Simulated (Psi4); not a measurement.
# CHClF2 (difluorochloromethane) at CEPA(0)/DZ (density fitting, Cartesian functions)

What is the energy change on altering one bond length of CHClF2 (difluorochloromethane) at CEPA(0)/DZ (density fitting, Cartesian functions)? 

Program for the calculation: Psi4 1.11.

2 further runs of the same task are left out: 2 set aside as unsound or not needed.

**1. Starting point**

CHClF2 has 5 atoms, charge 0, and is taken as a singlet. As SMILES, `FC(F)Cl`. The shape is that of a PBE0-D4/def2-TZVP optimisation.

Bond lengths: F1–C2 1.334 Å, C2–F3 1.334 Å, C2–Cl4 1.763 Å, C2–H5 1.090 Å. Angles: F1–C2–F3 108.3°, F1–C2–Cl4 109.7°, F3–C2–Cl4 109.7°, F1–C2–H5 110.0°, F3–C2–H5 110.0°, Cl4–C2–H5 109.0°.

**2. The energy at CEPA(0)/DZ (density fitting, Cartesian functions)**

calc.py reads:

```python
import psi4

psi4.set_memory(1600000000)
psi4.set_num_threads(1)
psi4.set_output_file('run.log', False)

mol = psi4.geometry("""
0 1
F      0.038900    -0.568100     1.222300
C      0.109400     0.023600     0.028300
F      0.844200    -0.745900    -0.776900
Cl    -1.511000     0.208900    -0.640800
H      0.568600     1.007800     0.125800
units angstrom
symmetry c1
no_reorient
no_com
""")

psi4.set_options({
    'basis': 'DZ',
    'scf_type': 'disk_df',
    'freeze_core': True,
})

E, wfn = psi4.energy("cepa(0)", return_wfn=True)
print('E =', round(E, 9))
```

On the command line:

```sh
python calc.py
```

run.log:

```text
h
    h
    h

    -----------------------------------------------------------------------

    Memory:     1.5 GiB
    Threads:    1
                ecpint, einsums, f̶o̶r̶t̶e̶, gauxc, gcp, g̶d̶m̶a̶, geometric, g̶p̶u̶_̶d̶f̶c̶c̶,
                i̶n̶t̶e̶g̶r̶a̶t̶o̶r̶x̶x̶, i̶p̶i̶, libefp, m̶d̶i̶, m̶p̶2̶d̶, m̶r̶c̶c̶, ooo,
                o̶p̶e̶n̶f̶e̶r̶m̶i̶o̶n̶p̶s̶i̶4̶, pcmsolver, p̶s̶i̶4̶f̶o̶c̶k̶c̶i̶, p̶s̶i̶x̶a̶s̶,
                p̶y̶e̶i̶n̶s̶u̶m̶s̶, r̶e̶s̶p̶, s̶i̶m̶i̶n̶t̶, s̶n̶s̶m̶p̶2̶,
                v̶2̶r̶d̶m̶_̶c̶a̶s̶s̶c̶f̶

   => Loading Basis Set <=

    Name: DZ
    Role: ORBITAL
    Keyword: BASIS

         ---------------------------------------------------------
                                   SCF
                              RHF Reference
                        1 Threads,   1525 MiB Core
         ---------------------------------------------------------

  ==> Geometry <==

    Molecular point group: c1
    Full point group: C1

    Geometry (in Angstrom), charge = 0, multiplicity = 1:

       Center              X                  Y                   Z               Mass
    ------------   -----------------  -----------------  -----------------  -----------------
         F            0.038900000000    -0.568100000000     1.222300000000    18.998403162730
         C            0.109400000000     0.023600000000     0.028300000000    12.000000000000
         F            0.844200000000    -0.745900000000    -0.776900000000    18.998403162730
         CL          -1.511000000000     0.208900000000    -0.640800000000    34.968852682000
         H            0.568600000000     1.007800000000     0.125800000000     1.007825032230

  Running in c1 symmetry.

  Rotational constants: A =      0.29434  B =      0.13713  C =      0.10908 [cm^-1]
  Rotational constants: A =   8824.02390  B =   4111.17886  C =   3270.26387 [MHz]
  Nuclear repulsion =  168.406744960820134

  Charge       = 0
  Multiplicity = 1
  Electrons    = 42
  Nalpha       = 21
  Nbeta        = 21

  ==> Algorithm <==

  SCF Algorithm Type is DISK_DF.
  DIIS enabled.
  MOM disabled.
  Fractional occupation disabled.
  Guess Type is SAD.
  Energy threshold   = 1.00e-08
  Density threshold  = 1.00e-08
  Integral threshold = 1.00e-12

  ==> Primary Basis <==

  Basis Set: DZ
    Blend: DZ
    Number of shells: 30
    Number of basis functions: 50
    Number of Cartesian functions: 50
    Spherical Harmonics?: false
    Max angular momentum: 1

   => Loading Basis Set <=

    Name: (DZ AUX)
    Role: JKFIT
    Keyword: DF_BASIS_SCF

  ==> Integral Setup <==

  ==> DiskDFJK: Density-Fitted J/K Matrices <==

    J tasked:                  Yes
    K tasked:                  Yes
    wK tasked:                  No
    Integrals threads:           1
    Memory [MiB]:             1144
    Algorithm:                Core
    Integral Cache:           NONE
    Schwarz Cutoff:          1E-12
    Fitting Condition:       1E-10

   => Auxiliary Basis Set <=

  Basis Set: (DZ AUX)
    Blend: DEF2-UNIVERSAL-JKFIT
    Number of shells: 119
    Number of basis functions: 450
    Number of Cartesian functions: 450
    Spherical Harmonics?: false
    Max angular momentum: 4

  Minimum eigenvalue in the overlap matrix is 1.0735513947E-02.
  Reciprocal condition number of the overlap matrix is 2.5867520095E-03.
    Using symmetric orthogonalization.

  ==> Pre-Iterations <==

  SCF Guess: Superposition of Atomic Densities via on-the-fly atomic UHF (no occupation information).

   -------------------------
    Irrep   Nso     Nmo
   -------------------------
     A         50      50
   -------------------------
    Total      50      50
   -------------------------

  ==> Iterations <==

                           Total Energy        Delta E     RMS |[F,P]|

   @DF-RHF iter SAD:  -696.42095489398901   -6.96421e+02   0.00000e+00
   @DF-RHF iter   1:  -696.63660763348446   -2.15653e-01   8.64601e-03 DIIS/ADIIS
   @DF-RHF iter   2:  -696.71371324687743   -7.71056e-02   5.01165e-03 DIIS/ADIIS
   @DF-RHF iter   3:  -696.73784777719652   -2.41345e-02   5.89004e-04 DIIS/ADIIS
   @DF-RHF iter   4:  -696.73849677484782   -6.48998e-04   2.06302e-04 DIIS/ADIIS
   @DF-RHF iter   5:  -696.73857524981963   -7.84750e-05   4.81393e-05 DIIS
   @DF-RHF iter   6:  -696.73858115329108   -5.90347e-06   1.09155e-05 DIIS
   @DF-RHF iter   7:  -696.73858144295605   -2.89665e-07   2.50671e-06 DIIS
   @DF-RHF iter   8:  -696.73858145939619   -1.64401e-08   4.48246e-07 DIIS
   @DF-RHF iter   9:  -696.73858146007808   -6.81894e-10   1.09964e-07 DIIS
   @DF-RHF iter  10:  -696.73858146011958   -4.14957e-11   2.33436e-08 DIIS
   @DF-RHF iter  11:  -696.73858146012117   -1.59162e-12   8.93114e-09 DIIS
  Energy and wave function converged.

  ==> Post-Iterations <==

    Orbital Energies [Eh]
    ---------------------

    Doubly Occupied:

       1A   -104.884450     2A    -26.352903     3A    -26.352861
       4A    -11.512040     5A    -10.607962     6A     -8.074070
       7A     -8.070005     8A     -8.069983     9A     -1.734889
      10A     -1.658050    11A     -1.191253    12A     -0.969201
      13A     -0.842127    14A     -0.804533    15A     -0.785911
      16A     -0.709617    17A     -0.673055    18A     -0.658536
      19A     -0.559001    20A     -0.499887    21A     -0.495032

    Virtual:

      22A      0.182858    23A      0.253681    24A      0.289570
      25A      0.314443    26A      0.390481    27A      0.521305
      28A      0.555441    29A      0.698068    30A      0.876739
      31A      0.889054    32A      0.904162    33A      1.003553
      34A      1.097711    35A      1.105799    36A      1.136267
      37A      1.183569    38A      1.275326    39A      1.300211
      40A      1.355614    41A      2.114515    42A      2.319478
      43A      6.494465    44A      6.497909    45A      6.519125
      46A      9.392662    47A     23.616248    48A     55.079863
      49A     55.162005    50A    221.919029

    Final Occupation by Irrep:
              A
    DOCC [    21 ]
    NA   [    21 ]
    NB   [    21 ]

  @DF-RHF Final Energy:  -696.73858146012117

   => Energetics <=

    Nuclear Repulsion Energy =            168.4067449608201343
    One-Electron Energy =               -1299.2799197477156667
    Two-Electron Energy =                 434.1345933267743362
    Total Energy =                       -696.7385814601211678

Computation Completed

Properties will be evaluated at   0.000000,   0.000000,   0.000000 [a0]

Properties computed using the SCF density matrix

 Multipole Moments:

 ------------------------------------------------------------------------------------
     Multipole            Electronic (a.u.)      Nuclear  (a.u.)        Total (a.u.)
 ------------------------------------------------------------------------------------

 L = 1.  Multiply by 2.5417464519 to convert [e a0] to [Debye]
 Dipole X            :         31.4516609          -31.2071262            0.2445347
 Dipole Y            :         14.2785557          -13.4648656            0.8136901
 Dipole Z            :         12.4780439          -12.4521613            0.0258826
 Magnitude           :                                                    0.8500346

 ------------------------------------------------------------------------------------

	total time  =          1 seconds =       0.02 minutes
 MINTS: Wrapper to libmints.

   Calculation information:
      Number of threads:                 1
      Number of atoms:                   5
      Number of AO shells:              30
      Number of SO shells:              30
      Number of primitives:             66
      Number of atomic orbitals:        50
      Number of basis functions:        50

      Number of irreps:                  1
      Integral cutoff                 1.00e-12
      Number of functions per irrep: [  50 ]

 OEINTS: Overlap, kinetic, potential, dipole, and quadrupole integrals
         stored in file 35.

      Computing two-electron integrals...done
      Computed 702060 non-zero two-electron integrals.
        Stored in file 33.

        ==> Transform all two-electron integrals <==

	Presorting SO-basis two-electron integrals.
	Sorting File: SO Ints (nn|nn) nbuckets = 1
	Constructing frozen core operators
	Starting first half-transformation.
	Sorting half-transformed integrals.
	First half integral transformation complete.
	Starting second half-transformation.
	Two-electron integral transformation complete.

	total time  =          0 seconds =       0.00 minutes

        **********************************************************
        *                                                        *
        *                   CCSD Integral Sort                   *
        *                                                        *
        **********************************************************

        CC integral sort will use                      8.66 mb

        Number of (ab|cd) temporary files:                2
        Number of (ab|ci) temporary files:                3
        Starting temporary file number:                 270

        Initial sort........done.

        Sort (IJ|KL)........done.
        Sort (IJ|KA) 1/2....done.
        Sort (IJ|KA) 2/2....done.
        Sort (IA|JB)........done.
        Sort (IJ|AB)........done.
        Sort (IA|BC) 1/3....done.
        Sort (IA|BC) 2/3....done.
        Sort (IA|BC) 3/3....done.
        Sort (AB|CD) 1/2....done.
        Sort (AB|CD) 2/2....done.

	total time  =          0 seconds =       0.00 minutes

        *******************************************************
        *                                                     *
        *                       CEPA(0)                       *
        *        Coupled Electron Pair Approximation          *
        *                  (Linearized CCSD)                  *
        *                                                     *
        *                                                     *
        *******************************************************

  ==> Input parameters <==

        Freeze core orbitals?                 yes
        Use frozen natural orbitals?           no
        r_convergence:                  1.000e-07
        e_convergence:                  1.000e-06
        Number of DIIS vectors:                 8
        Number of frozen core orbitals:         8
        Number of active occupied orbitals:    13
        Number of active virtual orbitals:     29
        Number of frozen virtual orbitals:      0

  ==> Memory <==

        available memory =                           1525.88 mb
        minimum memory requirements for QCISD =         3.28 mb
        (T) algorithm:                                  2.74 mb (low-memory)
        memory requirements for QCISD(T) =              2.74 mb

  ==> Define tiling <==

        v(ab,cd) diagrams will be evaluated in   1 blocks.
        v(ab,ci) diagrams will be evaluated in   1 blocks over ov2.
        v(ab,ci) diagrams will be evaluated in   1 blocks over ov.

  Allocate cpu memory (     5.70 mb).....done.
  Initialize cpu memory..................done.

  Begin CEPA(0) iterations

   Iter  DIIS          Energy       d(Energy)          |d(T)|     time
      0   0 1   -0.3609111197   -0.3609111197    0.2905291510        0
      1   1 1   -0.3600193383    0.0008917813    0.0671157829        0
      2   2 1   -0.3753900986   -0.0153707603    0.0251467307        0
      3   3 1   -0.3775965795   -0.0022064809    0.0117422938        0
      4   4 1   -0.3782091450   -0.0006125655    0.0027455105        0
      5   5 1   -0.3782470982   -0.0000379532    0.0012576519        0
      6   6 1   -0.3782544089   -0.0000073107    0.0004221672        0
      7   7 1   -0.3782553724   -0.0000009635    0.0001421679        0
      8   8 1   -0.3782554680   -0.0000000956    0.0000450927        0
      9   8 2   -0.3782554785   -0.0000000104    0.0000143004        0
     10   8 3   -0.3782554793   -0.0000000009    0.0000053157        0
     11   8 4   -0.3782554795   -0.0000000001    0.0000021960        0
     12   8 5   -0.3782554795   -0.0000000000    0.0000007903        0
     13   8 6   -0.3782554795   -0.0000000000    0.0000002725        0
     14   8 7   -0.3782554795   -0.0000000000    0.0000000829        0

  CEPA(0) iterations converged!

  CEPA(0) variational energy:      -0.378255479491
  CEPA(0) transition energy:       -0.378255478636

        OS SCS-MP2 correlation energy:          -0.321808511245
        SS SCS-MP2 correlation energy:          -0.030912453434
        SCS-MP2 correlation energy:             -0.352720964680
      * SCS-MP2 total energy:                 -697.091302424801

        OS MP2 correlation energy:              -0.268173759371
        SS MP2 correlation energy:              -0.092737360303
        MP2 correlation energy:                 -0.360911119675
      * MP2 total energy:                     -697.099492579796

        OS CEPA(0) correlation energy:          -0.300353621596
        SS CEPA(0) correlation energy:          -0.077901857039
        CEPA(0) correlation energy:             -0.378255479491
      * CEPA(0) total energy:                 -697.116836939612

  Total time for CEPA(0) iterations:       0.17 s (user)
                                        0.11 s (system)
                                           0 s (total)

  Time per iteration:                   0.01 s (user)
                                        0.01 s (system)
                                        0.00 s (total)

	total time  =          0 seconds =       0.00 minutes
```

The script printed:

```text
E = -697.11683694
```

Run time: 2 s. Hardware: 1 thread of Intel Xeon 6975P-C (Granite Rapids), shared host; peak memory 0.23 GiB.

(Continued in part 2 of 2.)
